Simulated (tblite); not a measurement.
**C4H9Cl (2-chloro-2-methylpropane): levels of theory compared**

Wanted: a comparison of 3 runs (GFN1-xTB, GFN2-xTB, IPEA1-xTB) of C4H9Cl (2-chloro-2-methylpropane). 

The calculation is run with tblite 0.8.0.

10 further runs of the same task are left out: 10 set aside as unsound or not needed.

### 1 The molecule

C4H9Cl has 14 atoms, charge 0, and is taken as a singlet. SMILES: `CC(C)(C)Cl`. The C2–Cl5 distance was set to 2.355 Å, away from the relaxed value.

Bond lengths: C1–C2 1.522 Å, C2–C3 1.522 Å, C2–C4 1.522 Å, C1–H6 1.087 Å, C1–H7 1.087 Å, C1–H8 1.089 Å, C3–H9 1.087 Å, C3–H10 1.087 Å, C3–H11 1.088 Å, C4–H12 1.088 Å, C4–H13 1.088 Å, C4–H14 1.088 Å. Some angles: C1–C2–C3 111.5°, C1–C2–C4 111.5°, C3–C2–C4 111.5°, C2–C1–H6 110.6°, C2–C1–H7 110.6°, C2–C1–H8 109.6°, C2–C3–H9 110.6°, C2–C3–H10 110.6°, C2–C3–H11 109.7°, C2–C4–H12 109.7°. A long bond or contact: C2–Cl5 2.355 Å.

### 2 Energy and gradient at GFN1-xTB (run 1)

Contents of input.xyz:

```xyz
14

C     -1.525620     0.105633     0.460392
C     -0.074960    -0.171757     0.093042
C      0.775930    -0.420547     1.330402
C      0.040020    -1.317647    -0.901478
Cl     0.764630     1.760810    -0.959660
H     -1.594180     0.955883     1.134612
H     -2.111230     0.323003    -0.429308
H     -1.950850    -0.766497     0.954032
H      0.722730     0.427403     2.008982
H      1.816050    -0.576467     1.054722
H      0.415810    -1.306247     1.850152
H     -0.325970    -2.235957    -0.446798
H      1.076590    -1.463807    -1.197828
H     -0.547820    -1.111767    -1.793008
```

Contents of script.py:

```python
"""GFN1-xTB energy and gradient with ASE"""
import json
import numpy as np
from ase.io import read
from tblite.ase import TBLite
from ase.units import Debye

molecule = read("input.xyz")
start = molecule.get_positions()

molecule.calc = TBLite(method="GFN1-xTB", multiplicity=1, accuracy=0.1, verbosity=0)
print(f"Potential energy: {molecule.get_potential_energy():.6f} eV")
print(f"Dipole: {np.linalg.norm(molecule.get_dipole_moment()) / Debye:.4f} D")
print("Charges:", np.round(molecule.get_charges(), 4))
print("Forces (eV/angstrom):")
for a, F in zip(molecule, molecule.get_forces()):
    print(f"{a.symbol:<2} {F[0]:11.6f} {F[1]:11.6f} {F[2]:11.6f}")
json.dump(dict(energy=molecule.get_potential_energy(), forces=molecule.get_forces().tolist(), dipole=molecule.get_dipole_moment().tolist(), charges=molecule.get_charges().tolist(),
               symbols=molecule.get_chemical_symbols(), start=start.tolist(), final=molecule.positions.tolist()), open("results.json", "w"))
```

Started as:

```sh
$ python script.py
```

Output:

```text
Potential energy: -477.029569 eV
Dipole: 4.5982 D
Charges: [-0.0926  0.1491 -0.0927 -0.0926 -0.3366  0.0521  0.0521  0.051   0.0521
  0.052   0.051   0.0511  0.0523  0.0518]
Forces (eV/angstrom):
C     0.584473    0.651645   -0.449460
C     0.266800    0.617672   -0.320670
C     0.151315    0.766276   -0.623898
C     0.303232    0.934726   -0.226796
Cl   -1.253802   -2.886366    1.571217
H    -0.011746    0.051226    0.072194
H    -0.061379   -0.003303   -0.072640
H     0.102782   -0.088294    0.000670
H    -0.018697    0.052711    0.067695
H     0.080571   -0.036951   -0.015475
H    -0.108359   -0.050214   -0.072796
H    -0.040931    0.028084    0.134346
H     0.060897   -0.035355   -0.005922
H    -0.055155   -0.001856   -0.058467
```

Run time: 1.6 s. Hardware: 1 thread of Intel Xeon at 2.50GHz (Skylake/Cascade Lake), shared host; peak memory 0.092 GiB.

### 3 Energy and forces at GFN2-xTB (run 2)

Contents of run.py:

```python
import json
import numpy as np
from ase import Atom, Atoms
from tblite.ase import TBLite
from ase.units import kJ, mol as mol_
from ase.units import Debye

system = Atoms([
    Atom("C", (-1.525620, 0.105633, 0.460392)),
    Atom("C", (-0.074960, -0.171757, 0.093042)),
    Atom("C", (0.775930, -0.420547, 1.330402)),
    Atom("C", (0.040020, -1.317647, -0.901478)),
    Atom("Cl", (0.764630, 1.760810, -0.959660)),
    Atom("H", (-1.594180, 0.955883, 1.134612)),
    Atom("H", (-2.111230, 0.323003, -0.429308)),
    Atom("H", (-1.950850, -0.766497, 0.954032)),
    Atom("H", (0.722730, 0.427403, 2.008982)),
    Atom("H", (1.816050, -0.576467, 1.054722)),
    Atom("H", (0.415810, -1.306247, 1.850152)),
    Atom("H", (-0.325970, -2.235957, -0.446798)),
    Atom("H", (1.076590, -1.463807, -1.197828)),
    Atom("H", (-0.547820, -1.111767, -1.793008)),
])
start = system.get_positions()

system.calc = TBLite(method="GFN2-xTB", charge=0, accuracy=0.1, verbosity=0)
print(f"E: {system.get_potential_energy() / (kJ / mol_):.6f} kJ/mol")
print(f"Dipole: {np.linalg.norm(system.get_dipole_moment()) / Debye:.4f} D")
print("Charges:", np.round(system.get_charges(), 4))
print("Forces (eV/angstrom):")
for a, F in zip(system, system.get_forces()):
    print(f"{a.symbol:<2} {F[0]:11.6f} {F[1]:11.6f} {F[2]:11.6f}")
json.dump(dict(energy=system.get_potential_energy(), forces=system.get_forces().tolist(), dipole=system.get_dipole_moment().tolist(), charges=system.get_charges().tolist(),
               symbols=system.get_chemical_symbols(), start=start.tolist(), final=system.positions.tolist()), open("results.json", "w"))
```

Started as:

```sh
$ python run.py
```

Output:

```text
E: -46395.342980 kJ/mol
Dipole: 3.9042 D
Charges: [-0.1188  0.1083 -0.1188 -0.1188 -0.3633  0.0671  0.067   0.0697  0.0671
  0.067   0.0696  0.0698  0.0673  0.0667]
Forces (eV/angstrom):
C     0.645220    0.641383   -0.465512
C     0.112843    0.264073   -0.128870
C     0.116793    0.776923   -0.675608
C     0.297336    0.983364   -0.185010
Cl   -1.142851   -2.630979    1.432050
H    -0.010837   -0.024615   -0.002494
H    -0.005713   -0.011899    0.018023
H     0.118087   -0.020680   -0.031950
H    -0.001116   -0.026941   -0.000723
H    -0.017413   -0.010311    0.016866
H    -0.071992    0.013506   -0.097478
H    -0.011546    0.084140    0.089263
H    -0.042037   -0.017608    0.010911
H     0.013228   -0.020355    0.020531
```

Wall time 0.29 s (1 thread of Intel Xeon at 2.50GHz (Skylake/Cascade Lake), shared host).

### 4 Energy and forces at IPEA1-xTB (run 3)

input.xyz is that of step 2.

Contents of xtb_job.py:

```python
# IPEA1-xTB energy and gradient
import json
import numpy as np
from tblite.interface import Calculator
from tblite.interface import symbols_to_numbers

symbols = list(map(str, np.loadtxt("input.xyz", skiprows=2, usecols=0, dtype=str, ndmin=1)))
numbers = np.array(symbols_to_numbers(symbols))
positions = np.loadtxt("input.xyz", skiprows=2, usecols=(1, 2, 3), ndmin=2) / 0.5291772

xtb = Calculator("IPEA1-xTB", numbers, positions, charge=0, uhf=0)
xtb.set("verbosity", 0)
xtb.set("accuracy", 0.1)
xtb.add("spin-polarization", 1.0)
wfn = xtb.singlepoint()

print(f"E(total): {wfn.get('energy'):.8f} Eh")
eps = np.atleast_2d(wfn.get("orbital-energies")) * 27.211386
occ = np.atleast_2d(wfn.get("orbital-occupations"))
filled = occ.sum(axis=0) if eps.shape[0] == 1 else occ[0]
homo = np.nonzero(filled > 0.5)[0].max()
print("  MO   occupation   energy/eV")
for i in range(max(0, homo - 4), min(eps.shape[1], homo + 5)):
    print(f"{i + 1:4d} {filled[i]:10.4f} {eps[0, i]:12.4f}")
mu = wfn.get("dipole") * 2.541746
print(f"dipole: {np.linalg.norm(mu):.4f} D, components " + " ".join(f"{c:.4f}" for c in mu))
q = wfn.get("charges")
g = wfn.get("gradient")
print("atom     charge      dE/dx        dE/dy        dE/dz   (Eh/bohr)")
for i, s in enumerate(symbols):
    print(f"{s:<2}{i + 1:<3} {q[i]:9.4f} {g[i, 0]:12.7f} {g[i, 1]:12.7f} {g[i, 2]:12.7f}")
print(f"gradient norm {np.linalg.norm(g):.6f} Eh/bohr")
out = {k: np.asarray(wfn.get(k)).tolist() for k in ("energy", "gradient", "charges", "dipole", "orbital-energies", "orbital-occupations")}
out.update(symbols=symbols, positions=(positions * 0.529177210903).tolist())
json.dump(out, open("results.json", "w"))
```

Started as:

```sh
$ python xtb_job.py
```

Output:

```text
E(total): -19.07766782 Eh
  MO   occupation   energy/eV
  12     1.0000     -13.8806
  13     1.0000     -13.8793
  14     1.0000     -12.7824
  15     1.0000     -12.1580
  16     1.0000     -12.1580
  17     0.0000      -8.8711
  18     0.0000      -5.7855
  19     0.0000      -4.1007
  20     0.0000      -4.0985
dipole: 6.0485 D, components -2.1535 -4.9625 2.7057
atom     charge      dE/dx        dE/dy        dE/dz   (Eh/bohr)
C 1     -0.0468   -0.0201502   -0.0189917    0.0141530
C 2      0.0880    0.0008448    0.0018668   -0.0014164
C 3     -0.0468   -0.0029339   -0.0233070    0.0209161
C 4     -0.0468   -0.0087638   -0.0300295    0.0048070
Cl5     -0.3878    0.0288862    0.0664916   -0.0361929
H 6      0.0456    0.0011704   -0.0022312   -0.0032285
H 7      0.0456    0.0031985    0.0000941    0.0027848
H 8      0.0557   -0.0032302    0.0029556   -0.0001051
H 9      0.0456    0.0004103   -0.0020572   -0.0034630
H 10     0.0455   -0.0037416    0.0017074    0.0000754
H 11     0.0556    0.0034974    0.0016789    0.0022713
H 12     0.0557    0.0013323   -0.0008311   -0.0042982
H 13     0.0457   -0.0029364    0.0020221    0.0007389
H 14     0.0454    0.0024162    0.0006310    0.0029575
gradient norm 0.098419 Eh/bohr
```

Wall time 0.33 s (1 thread of Intel Xeon at 2.50GHz (Skylake/Cascade Lake), shared host).

### 5 The series

| run | level | spin polarization | energy (Eh) | dipole moment (D) | largest force (eV/Å) | wall time |
| --- | --- | --- | --- | --- | --- | --- |
| 1 | GFN1-xTB | – | -17.530513 | 4.60 | 3.517 | 1.6 s |
| 2 | GFN2-xTB | – | -17.671053 | 3.90 | 3.206 | 0.29 s |
| 3 | IPEA1-xTB | 1 | -19.077668 | 6.05 | 4.167 | 0.33 s |

### 6 What came out

```
                       quantity         value
            run 3: total energy  -19.07767 Eh
           run 3: dipole moment        6.05 D
             run 3: HOMO energy     -12.16 eV
             run 3: LUMO energy      -8.87 eV
           run 3: HOMO–LUMO gap       3.29 eV
run 3: largest force on an atom    4.167 eV/Å
```

What this shows: The dipole moment (its size) runs from 3.90 D (GFN2-xTB) to 6.05 D (IPEA1-xTB). Force-field and semi-empirical energies have zeros of their own, so their totals don't compare. All runs together took 2.2 s, the longest 1.6 s.
